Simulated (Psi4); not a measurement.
Here is a job for Psi4.
```
memory 2 GB

molecule mol {
0 2
Cl    0.000000    0.000000    0.000000
}

set {
  basis cc-pvdz
  reference uks
}

energy('pbe0')
print_variables()
```

**Question.** What does this run give for the <S^2>, dipole moment, total energy, number of basis functions?

**Answer.** 
```json
{
 "<S^2>": "0.752",
 "dipole_moment": "0.00 D",
 "total_energy": "-459.990339 Ha",
 "number_of_basis_functions": "18"
}
```

These values belong to the state on which the SCF converged, which isn't shown to be the lowest.
